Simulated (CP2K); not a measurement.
**CH6B− ([BMeH3]-): AM1**

What is the vertical singlet–triplet gap of CH6B− ([BMeH3]-) at AM1? 

The calculation is run with CP2K 2026.2.

1 further run of the same task is left out (set aside as unsound or not needed).

## Step 1: Starting point

CH6B− has 8 atoms, charge -1, and is taken as a singlet. As SMILES, `[H][B-]([H])([H])C`. Geometry: relaxed at GFN2-xTB.

Bond lengths: B1–C2 1.649 Å, C2–H3 1.096 Å, C2–H4 1.096 Å, C2–H5 1.096 Å, B1–H6 1.231 Å, B1–H7 1.231 Å, B1–H8 1.232 Å. Some angles: B1–C2–H3 112.2°, B1–C2–H4 112.2°, B1–C2–H5 112.2°, C2–B1–H6 110.2°, C2–B1–H7 110.2°, C2–B1–H8 110.2°, H3–C2–H4 106.6°, H3–C2–H5 106.6°, H4–C2–H5 106.6°, H6–B1–H7 108.7°.

## Step 2: A single-point energy at AM1

Input file run.inp:

```
&GLOBAL
    PROJECT run
    RUN_TYPE ENERGY
    PRINT_LEVEL MEDIUM
&END GLOBAL
&FORCE_EVAL
    METHOD QUICKSTEP
    &DFT
        CHARGE -1
        MULTIPLICITY 1
        &QS
            METHOD AM1
            EPS_DEFAULT 1.0E-10
            &SE
                &COULOMB
                    CUTOFF [angstrom] 50
                    RC_RANGE [angstrom] 0
                &END COULOMB
                &EXCHANGE
                    CUTOFF [angstrom] 50
                    RC_RANGE [angstrom] 0
                &END EXCHANGE
            &END SE
        &END QS
        &POISSON
            PERIODIC NONE
            POISSON_SOLVER ANALYTIC
        &END POISSON
        &SCF
            SCF_GUESS ATOMIC
            EPS_SCF 1.0E-06
            MAX_SCF 150
            &DIAGONALIZATION
                ALGORITHM STANDARD
            &END DIAGONALIZATION
            &MIXING
                METHOD DIRECT_P_MIXING
                ALPHA 0.4
            &END MIXING
        &END SCF
        &PRINT
            &MOMENTS
                PERIODIC F
                REFERENCE COM
                MAX_MOMENT 1
            &END MOMENTS
            &MO ON
                ENERGIES T
                OCCUPATION_NUMBERS T
                NDIGITS 6
                &EACH
                    QS_SCF 0
                &END EACH
                ADD_LAST NUMERIC
            &END MO
            &HIRSHFELD OFF
            &END HIRSHFELD
        &END PRINT
    &END DFT
    &SUBSYS
        &CELL
            ABC [angstrom] 12.2 12 12.5
            PERIODIC NONE
        &END CELL
        &COORD
            B     -0.002120     0.003030    -0.820260
            C      0.002160    -0.002850     0.828840
            H     -1.010180     0.041900     1.245300
            H      0.550190     0.849940     1.244930
            H      0.469650    -0.905360     1.238890
            H      1.151450    -0.035240    -1.249110
            H     -0.546150     1.024230    -1.240270
            H     -0.615010    -0.975650    -1.248310
        &END COORD
        &TOPOLOGY
            &CENTER_COORDINATES
            &END CENTER_COORDINATES
        &END TOPOLOGY
    &END SUBSYS
&END FORCE_EVAL
```

Started as:

```bash
$ OMP_NUM_THREADS=1 cp2k.psmp -i run.inp -o run.out
```

Log:

```text
CP2K| version string:                                       CP2K version 2026.2
[...]
 GLOBAL| Method name                                                        CP2K
[...]
 GLOBAL| Run type                                                         ENERGY
[...]
                             - Atoms:                                          8
[...]
                             - Spherical basis functions:                     14
[...]
 Number of electrons:                                                         14
[...]
     1 P_Mix/Diag. 0.40E+00    0.0     0.80286446        -6.3961176443 -6.40E+00
[...]
    16 DIIS/Diag.  0.31E-06    0.0     0.00000062       -10.3036025202 -1.31E-11
  *** SCF run converged in    16 steps ***
  Core-core repulsion energy [eV]:                            484.44522065355261
  Core Hamiltonian energy [eV]:                              -408.98059982732906
  Two-electron integral energy [eV]:                         -711.67980821836966
  Electronic energy [eV]:                                    -764.82050393651389
  Total energy [eV]:                                         -280.37528328296133
  Atomic reference energy [eV]:                               279.76275894583040
  Heat of formation [kcal/mol]:                               -14.12514789374183
[...]
 SE_DIPOLE| Moment [Debye]         -0.00868049       0.01159669      -3.62742901
 SE_DIPOLE| Derivative [a.u.]       0.00000000       0.00000000       0.00000000
 ENERGY| Total FORCE_EVAL ( QS ) energy [hartree]            -10.303602520215371
[...]
```

It took 0.92 s on 1 thread of Intel Xeon Platinum 8488C (Sapphire Rapids), shared host; peak memory 0.18 GiB.

## Step 3: The triplet at the same level

Input file mol.inp:

```
&GLOBAL
    PROJECT_NAME mol
    RUN_TYPE ENERGY
    PRINT_LEVEL MEDIUM
&END GLOBAL

&FORCE_EVAL
    METHOD Quickstep
    &DFT
        CHARGE -1
        MULTIPLICITY 3
        UKS T
        ! Quickstep
        &QS
            METHOD AM1
            EPS_DEFAULT 1.0E-10
            &SE
                &COULOMB
                    CUTOFF [angstrom] 50
                    RC_RANGE [angstrom] 0
                &END COULOMB
                &EXCHANGE
                    CUTOFF [angstrom] 50
                    RC_RANGE [angstrom] 0
                &END EXCHANGE
            &END SE
        &END QS
        ! cluster boundary conditions
        &POISSON
            PERIODIC NONE
            POISSON_SOLVER ANALYTIC
        &END POISSON
        &SCF
            SCF_GUESS ATOMIC
            EPS_SCF 1.0E-06
            MAX_SCF 100
            ADDED_MOS 2
            &DIAGONALIZATION
                ALGORITHM STANDARD
            &END DIAGONALIZATION
            &MIXING
                METHOD DIRECT_P_MIXING
                ALPHA 0.4
            &END MIXING
        &END SCF
        ! extra output
        &PRINT
            &MOMENTS
                PERIODIC F
                REFERENCE COM
                MAX_MOMENT 1
            &END MOMENTS
            &MO ON
                ENERGIES T
                OCCUPATION_NUMBERS T
                NDIGITS 6
                &EACH
                    QS_SCF 0
                &END EACH
                ADD_LAST NUMERIC
            &END MO
            &HIRSHFELD OFF
            &END HIRSHFELD
        &END PRINT
    &END DFT
    ! structure
    &SUBSYS
        ! box in angstrom
        &CELL
            ABC 12.2 12 12.5
            PERIODIC NONE
        &END CELL
        &COORD
            B     -0.002120     0.003030    -0.820260
            C      0.002160    -0.002850     0.828840
            H     -1.010180     0.041900     1.245300
            H      0.550190     0.849940     1.244930
            H      0.469650    -0.905360     1.238890
            H      1.151450    -0.035240    -1.249110
            H     -0.546150     1.024230    -1.240270
            H     -0.615010    -0.975650    -1.248310
        &END COORD
        &TOPOLOGY
            &CENTER_COORDINATES
            &END CENTER_COORDINATES
        &END TOPOLOGY
    &END SUBSYS
&END FORCE_EVAL
```

Started as:

```bash
$ OMP_NUM_THREADS=1 cp2k.psmp mol.inp > mol.out
```

Log:

```text
CP2K| version string:                                       CP2K version 2026.2
[...]
 GLOBAL| Method name                                                        CP2K
[...]
 GLOBAL| Run type                                                         ENERGY
[...]
                             - Atoms:                                          8
[...]
                             - Spherical basis functions:                     14
[...]
 Number of electrons:                                                          8
[...]
     1 P_Mix/Diag. 0.40E+00    0.0     0.57858339        -6.3961176443 -6.40E+00
[...]
    33 DIIS/Diag.  0.32E-06    0.0     0.00000097       -10.0727646596 -6.57E-12
  *** SCF run converged in    33 steps ***
  Core-core repulsion energy [eV]:                            484.44522065355261
  Core Hamiltonian energy [eV]:                              -398.60500380910651
  Two-electron integral energy [eV]:                         -719.86816498464179
  Electronic energy [eV]:                                    -758.53908630142746
  Total energy [eV]:                                         -274.09386564787479
  Atomic reference energy [eV]:                               279.76275894583040
  Heat of formation [kcal/mol]:                               130.72779540897579
[...]
 SE_DIPOLE| Moment [Debye]         -0.01284409       0.01438407      -5.10931722
 SE_DIPOLE| Derivative [a.u.]       0.00000000       0.00000000       0.00000000
 ENERGY| Total FORCE_EVAL ( QS ) energy [hartree]            -10.072764659553865
[...]
```

It took 0.98 s on 1 thread of Intel Xeon Platinum 8488C (Sapphire Rapids), shared host; peak memory 0.18 GiB.

## Step 4: Outcome

At AM1:

| quantity | value |
| --- | --- |
| singlet: total energy | -10.30360 Eh |
| singlet: HOMO energy | -3.83 eV |
| singlet: heat of formation | -14.1 kcal/mol |
| triplet: total energy | -10.07276 Eh |
| triplet: HOMO energy (highest over α and β) | 1.61 eV |
| triplet: LUMO energy (lowest over α and β) | 4.50 eV |
| triplet: heat of formation | 130.7 kcal/mol |
| vertical energy of the triplet above the singlet | 6.281 eV |

In words: At this shape the triplet lies 6.28 eV (145 kcal/mol) above the singlet. For an anion a state so high probably lies above electron detachment. 
